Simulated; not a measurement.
Species: acetic acid, C2H4O2, charge 0, multiplicity 1. 
Geometry from a B3LYP-D3(BJ)/def2-TZVP optimisation:
```xyz
8

C     -0.0002     0.1555     0.0020
O      0.1796     1.3444     0.0215
O     -1.2408    -0.3915    -0.0081
H     -1.8728     0.3444     0.0037
C      1.0672    -0.8999    -0.0128
H      2.0452    -0.4283    -0.0186
H      0.9651    -1.5397     0.8649
H      0.9497    -1.5333    -0.8929
```

Basis-set convergence of Hartree-Fock and MP2 correlation energies (hartree) with the program. Valence correlation only, unless marked. No spin-orbit coupling. Non-relativistic.

```
basis    functions       E(HF)  E(corr, MP2)
-------  ---------  ----------  ------------
cc-pVDZ          -  -227.83270      -0.63858
cc-pVTZ        176         ___           ___
```

Complete the blanks.


- cc-pVTZ, E(HF): -227.90250
- cc-pVTZ, E(corr, MP2): -0.80115
